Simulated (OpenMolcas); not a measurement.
# A workflow on BNH2 (SMILES B[N])

Wanted: a single-point energy (UHF/STO-3G), then the energy (CASSCF(4,4)/STO-3G), then the energy (CASPT2(4,4)/STO-3G), then the energy (NEVPT2(4,4)/STO-3G), then the energy (MRCI(4,4)/STO-3G) of BNH2. 

The calculation is run with OpenMolcas 26.06.

### Step 1. The system as given

The species is BNH2 (4 atoms), meant as a triplet with charge 0. As SMILES, `B[N]`. The B1–H4 distance was set to 1.776 Å, away from the relaxed value. At this shape the atoms don't form one bonded unit as the SMILES string has it.

Bond lengths: B1–N2 1.312 Å, B1–H3 1.184 Å. Angles: N2–B1–H3 118.7°. A long bond or contact: B1–H4 1.776 Å.

### Step 2. The energy at UHF/STO-3G (run 1)

Contents of step1.inp:

```
* BH2N Hartree-Fock
>>> EXPORT MOLCAS_PRINT=2
&GATEWAY
BasLib=$CurrDir
Coord
4
bohr
B     -0.14942253    -0.60408875     0.88494174
N      1.88681406    -0.97870806     2.24858701
H     -2.07915416    -1.51223443     1.56246524
H      0.09616816     1.24544290    -1.90548644
Basis=STO-3G
Group=NoSym
&SEWARD
&SCF
UHF
Spin=3
Scramble=0.25
PrOrbitals=1 1
```

The basis set STO-3G is read from a file made from the Basis Set Exchange's data (not shown).

Command:

```
$ export MOLCAS_MEM=1860
$ pymolcas step1.inp > step1.log
```

The log of the run:

```text
--- Start Module: gateway ---
[...]
--- Stop Module: gateway /rc=_RC_ALL_IS_WELL_ ---
--- Start Module: seward ---
[...]
      Basis functions           12
--- Stop Module: seward /rc=_RC_ALL_IS_WELL_ ---
--- Start Module: scf ---
[...]
       Convergence after  24 Iterations
[...]
::    Total SCF energy                                -79.0839685803
[...]
      Total spin, S                                     1.0757727911
[...]
      Total electronic charge=   14.000000
      Total            charge=   -0.000000
[...]
      Dipole Moment (debye):
      Origin of the operator (angstrom)=    0.4460   -0.4038    0.8005
                   X= -9.0445E-01               Y=  5.0110E-02               Z= -4.2423E-01           Total=  1.0003E+00
      Quadrupole Moment (debye*angstrom):
[...]
--- Stop Module: scf /rc=_RC_ALL_IS_WELL_ ---
[...]
```

It took 2 s on 1 thread of Arm Neoverse V1, shared host; peak memory 0.37 GiB.

### Step 3. A single-point energy at CASSCF(4,4)/STO-3G (run 2)

Contents of step2.input:

```
&GATEWAY
  BasLib = $CurrDir
  Coord
  4
  bohr
  B     -0.14942253    -0.60408875     0.88494174
  N      1.88681406    -0.97870806     2.24858701
  H     -2.07915416    -1.51223443     1.56246524
  H      0.09616816     1.24544290    -1.90548644
  Basis = STO-3G
  Group = NoSym

&SEWARD

&RASSCF
  FileOrb = $CurrDir/step1.UnaOrb
  Spin = 3
  Nactel = 4 0 0
  Inactive = 5
  Ras2 = 4
  OrbListing = Nothing
  OrbAppear = Compact
```

The basis set STO-3G is read from a file made from the Basis Set Exchange's data (not shown).

Command:

```
$ export MOLCAS_MEM=1860
$ pymolcas step2.input > step2.log
```

The log of the run:

```text
--- Start Module: gateway ---
[...]
--- Stop Module: gateway /rc=_RC_ALL_IS_WELL_ ---
--- Start Module: seward ---
[...]
      Basis functions           12
--- Stop Module: seward /rc=_RC_ALL_IS_WELL_ ---
--- Start Module: rasscf ---
[...]
      Number of active orbitals                  4
[...]
      Spin quantum number                      1.0
[...]
      Active orbitals                            4
[...]
      Number of CSFs                            15
[...]
      Number of root(s) required                 1
[...]
      Convergence after 10 iterations
[...]
      printout of CI-coefficients larger than  0.05 for root  1
      energy=     -79.115376
      conf/sym  1111     Coeff  Weight
             1  2uu0  -0.96189 0.92524
             9  uudu   0.14453 0.02089
            10  uuud   0.08102 0.00656
            11  uu02   0.05917 0.00350
            14  0u2u   0.06673 0.00445
            15  0uu2   0.18975 0.03600
      Natural orbitals and occupation numbers for root  1
      sym 1:   1.885242   1.000000   1.000962   0.113796
      ************************************************************************************************************************
      *                                                    Final results                                                     *
[...]
::    RASSCF root number  1 Total energy:    -79.11537571
[...]
      Total electronic charge=   14.000000
      Total            charge=   -0.000000
[...]
      Dipole Moment (debye):
      Origin of the operator (angstrom)=    0.4460   -0.4038    0.8005
                   X= -7.9898E-01               Y=  5.3880E-02               Z= -3.8966E-01           Total=  8.9057E-01
      Quadrupole Moment (debye*angstrom):
[...]
--- Stop Module: rasscf /rc=_RC_ALL_IS_WELL_ ---
[...]
```

Wall time 1.8 s (1 thread of Arm Neoverse V1, shared host); peak memory 0.37 GiB.

### Step 4. A single-point energy at CASPT2(4,4)/STO-3G (run 3)

Contents of step3.input:

```
>>> EXPORT MOLCAS_PRINT=2
&GATEWAY
BasLib
$CurrDir
Coord
4
bohr
B     -0.14942253    -0.60408875     0.88494174
N      1.88681406    -0.97870806     2.24858701
H     -2.07915416    -1.51223443     1.56246524
H      0.09616816     1.24544290    -1.90548644
Basis
STO-3G
Group
NoSym
&SEWARD
&RASSCF
FileOrb
$CurrDir/step2.RasOrb
Spin
3
Nactel
4 0 0
Inactive
5
Ras2
4
OrbListing
Nothing
OrbAppear
Compact
&CASPT2
Imaginary
0.1
Frozen
2
```

The basis set STO-3G is read from a file made from the Basis Set Exchange's data (not shown).

Command:

```
$ export MOLCAS_MEM=1860
$ pymolcas step3.input > step3.log
```

The log of the run:

```text
--- Start Module: gateway ---
[...]
--- Stop Module: gateway /rc=_RC_ALL_IS_WELL_ ---
[...]
      Basis functions           12
[...]
--- Start Module: rasscf ---
[...]
      Number of active orbitals                  4
[...]
      Spin quantum number                      1.0
[...]
      Active orbitals                            4
[...]
      Number of CSFs                            15
[...]
      Number of root(s) required                 1
[...]
      Convergence after  4 iterations
[...]
      printout of CI-coefficients larger than  0.05 for root  1
      energy=     -79.115376
      conf/sym  1111     Coeff  Weight
             1  2uu0  -0.96189 0.92524
             9  uudu   0.14453 0.02089
            10  uuud   0.08102 0.00656
            11  uu02   0.05917 0.00350
            14  0u2u   0.06673 0.00445
            15  0uu2   0.18975 0.03600
      Natural orbitals and occupation numbers for root  1
      sym 1:   1.885242   1.000000   1.000962   0.113796
      ************************************************************************************************************************
      *                                                    Final results                                                     *
[...]
::    RASSCF root number  1 Total energy:    -79.11537571
[...]
      Total electronic charge=   14.000000
      Total            charge=   -0.000000
[...]
      Dipole Moment (debye):
      Origin of the operator (angstrom)=    0.4460   -0.4038    0.8005
                   X= -7.9898E-01               Y=  5.3875E-02               Z= -3.8967E-01           Total=  8.9057E-01
      Quadrupole Moment (debye*angstrom):
[...]
--- Stop Module: rasscf /rc=_RC_ALL_IS_WELL_ ---
--- Start Module: caspt2 ---
[...]
 ###    WARNING: User changed nr of frozen orbitals.                         ###
 ###############################################################################
[...]
      E2 (Variational):          -0.0436630766
      Total energy:             -79.1590387891
[...]
      Reference weight:           0.97965
[...]
::    CASPT2 Root  1     Total energy:    -79.15903879
[...]
--- Stop Module: caspt2 /rc=_RC_ALL_IS_WELL_ ---
[...]
```

It took 1.8 s on 1 thread of Arm Neoverse V1, shared host; peak memory 0.37 GiB.

### Step 5. The energy at NEVPT2(4,4)/STO-3G (run 4)

Contents of step4.input:

```
&GATEWAY
BasLib = $CurrDir
Coord
4
bohr
B     -0.14942253    -0.60408875     0.88494174
N      1.88681406    -0.97870806     2.24858701
H     -2.07915416    -1.51223443     1.56246524
H      0.09616816     1.24544290    -1.90548644
Basis = STO-3G
Group = NoSym
&SEWARD
&RASSCF
FileOrb = $CurrDir/step2.RasOrb
Spin = 3
Nactel = 4 0 0
Inactive = 5
Ras2 = 4
OrbListing = Nothing
OrbAppear = Compact
&CASPT2
SC-NEVPT2
Frozen = 2
```

The basis set STO-3G is read from a file made from the Basis Set Exchange's data (not shown).

Command:

```
$ export MOLCAS_MEM=1860
$ pymolcas step4.input > step4.log
```

The log of the run:

```text
--- Start Module: gateway ---
[...]
--- Stop Module: gateway /rc=_RC_ALL_IS_WELL_ ---
[...]
      Basis functions           12
[...]
--- Start Module: rasscf ---
[...]
      Number of active orbitals                  4
[...]
      Spin quantum number                      1.0
[...]
      Active orbitals                            4
[...]
      Number of CSFs                            15
[...]
      Number of root(s) required                 1
[...]
      Convergence after  4 iterations
[...]
      printout of CI-coefficients larger than  0.05 for root  1
      energy=     -79.115376
      conf/sym  1111     Coeff  Weight
             1  2uu0  -0.96189 0.92524
             9  uudu   0.14453 0.02089
            10  uuud   0.08102 0.00656
            11  uu02   0.05917 0.00350
            14  0u2u   0.06673 0.00445
            15  0uu2   0.18975 0.03600
      Natural orbitals and occupation numbers for root  1
      sym 1:   1.885242   1.000000   1.000962   0.113796
      ************************************************************************************************************************
      *                                                    Final results                                                     *
[...]
::    RASSCF root number  1 Total energy:    -79.11537571
[...]
      Total electronic charge=   14.000000
      Total            charge=   -0.000000
[...]
      Dipole Moment (debye):
      Origin of the operator (angstrom)=    0.4460   -0.4038    0.8005
                   X= -7.9898E-01               Y=  5.3875E-02               Z= -3.8967E-01           Total=  8.9057E-01
      Quadrupole Moment (debye*angstrom):
[...]
--- Stop Module: rasscf /rc=_RC_ALL_IS_WELL_ ---
--- Start Module: caspt2 ---
[...]
 ###    WARNING: User changed nr of frozen orbitals.                         ###
 ###############################################################################
[...]
      E2 (Variational):          -0.0423658839
[...]
      E2 (Variational):          -0.0420583954
      Total energy:             -79.1574341079
[...]
      Reference weight:           0.98133
[...]
::    SC-NEVPT2 Root  1     Total energy:    -79.15743411
[...]
--- Stop Module: caspt2 /rc=_RC_ALL_IS_WELL_ ---
[...]
```

It took 1.8 s on 1 thread of Arm Neoverse V1, shared host; peak memory 0.37 GiB.

### Step 6. The energy at MRCI(4,4)/STO-3G (run 5)

Contents of step5.inp:

```
&GATEWAY
BasLib = $CurrDir
Coord
4
bohr
B     -0.14942253    -0.60408875     0.88494174
N      1.88681406    -0.97870806     2.24858701
H     -2.07915416    -1.51223443     1.56246524
H      0.09616816     1.24544290    -1.90548644
Basis = STO-3G
Group = NoSym
&SEWARD
&RASSCF
FileOrb = $CurrDir/step2.RasOrb
Spin = 3
Nactel = 4 0 0
Inactive = 5
Ras2 = 4
OrbListing = Nothing
OrbAppear = Compact
&MOTRA
LumOrb
Frozen = 2
&GUGA
Electrons = 10
Spin = 3
Inactive = 3
Active = 4
CIAll = 1
&MRCI
SDCI
```

The basis set STO-3G is read from a file made from the Basis Set Exchange's data (not shown).

Command:

```
$ export MOLCAS_MEM=1860
$ pymolcas step5.inp > step5.log
```

The log of the run:

```text
--- Start Module: gateway ---
[...]
--- Stop Module: gateway /rc=_RC_ALL_IS_WELL_ ---
[...]
      Basis functions           12
[...]
      Number of active orbitals                  4
[...]
      Spin quantum number                      1.0
[...]
      Active orbitals                            4
[...]
      Number of CSFs                            15
[...]
      Number of root(s) required                 1
[...]
      Convergence after  4 iterations
[...]
      printout of CI-coefficients larger than  0.05 for root  1
      energy=     -79.115376
      conf/sym  1111     Coeff  Weight
             1  2uu0  -0.96189 0.92524
             9  uudu   0.14453 0.02089
            10  uuud   0.08102 0.00656
            11  uu02   0.05917 0.00350
            14  0u2u   0.06673 0.00445
            15  0uu2   0.18975 0.03600
      Natural orbitals and occupation numbers for root  1
      sym 1:   1.885242   1.000000   1.000962   0.113796
      ************************************************************************************************************************
      *                                                    Final results                                                     *
[...]
::    RASSCF root number  1 Total energy:    -79.11537571
[...]
      Dipole Moment (debye):
      Origin of the operator (angstrom)=    0.4460   -0.4038    0.8005
                   X= -7.9898E-01               Y=  5.3875E-02               Z= -3.8967E-01           Total=  8.9057E-01
      Quadrupole Moment (debye*angstrom):
[...]
      *** WARNING: Default frozen orbitals is overwritten by user input.
      *** Default values:   2
[...]
--- Start Module: guga ---
[...]
--- Stop Module: guga /rc=_RC_ALL_IS_WELL_ ---
--- Start Module: mrci ---
[...]
       (But an ACPF correction will be computed)
       USE THE DEFAULT ACPF G-VALUE GFAC=  0.20000000000000001
[...]
                      CI ENERGY:   -79.17497708
[...]
                ACPF CORRECTION:    -0.00228136
[...]
      Total electronic charge=   14.000000
      Total            charge=    0.000000
[...]
     ACPF CORRECTION:     -0.00228136
[...]
  CI State   1     Total energy:    -79.17497708     QDav:     -0.00287925     QACPF:     -0.00228136
[...]
--- Stop Module: mrci /rc=_RC_ALL_IS_WELL_ ---
[...]
```

It took 2.1 s on 1 thread of Arm Neoverse V1, shared host; peak memory 0.37 GiB.

### Step 7. Outcome

```
                                                 quantity         value
                          run 1, UHF/STO-3G: total energy  -79.08397 Eh
                         run 1, UHF/STO-3G: dipole moment        1.00 D
    run 1, UHF/STO-3G: HOMO energy (highest over α and β)      -9.73 eV
     run 1, UHF/STO-3G: LUMO energy (lowest over α and β)       3.03 eV
                                  run 1, UHF/STO-3G: ⟨S²⟩         2.233
                  run 2, CASSCF(4,4)/STO-3G: total energy  -79.11538 Eh
run 2, CASSCF(4,4)/STO-3G: dipole moment (CASSCF density)        0.89 D
                  run 3, CASPT2(4,4)/STO-3G: total energy  -79.15904 Eh
run 3, CASPT2(4,4)/STO-3G: dipole moment (CASSCF density)        0.89 D
                  run 4, NEVPT2(4,4)/STO-3G: total energy  -79.15743 Eh
run 4, NEVPT2(4,4)/STO-3G: dipole moment (CASSCF density)        0.89 D
                    run 5, MRCI(4,4)/STO-3G: total energy  -79.17498 Eh
  run 5, MRCI(4,4)/STO-3G: dipole moment (CASSCF density)        0.89 D
```

⟨S²⟩ (run 1, UHF/STO-3G) is 2.23 where a pure triplet has 2.00: the reference is spin-contaminated. Mulliken charges (run 1, UHF/STO-3G) run from -0.19 on N2 to +0.27 on B1. Mulliken charges (run 2, CASSCF(4,4)/STO-3G) run from -0.18 on N2 to +0.27 on B1; they depend strongly on the basis. Mulliken charges (run 3, CASPT2(4,4)/STO-3G) of the CASSCF density run from -0.18 on N2 to +0.27 on B1. Mulliken charges (run 4, NEVPT2(4,4)/STO-3G) of the CASSCF density run from -0.18 on N2 to +0.27 on B1; they depend strongly on the basis. Mulliken charges (run 5, MRCI(4,4)/STO-3G) of the CASSCF density run from -0.18 on N2 to +0.27 on B1; they depend strongly on the basis.
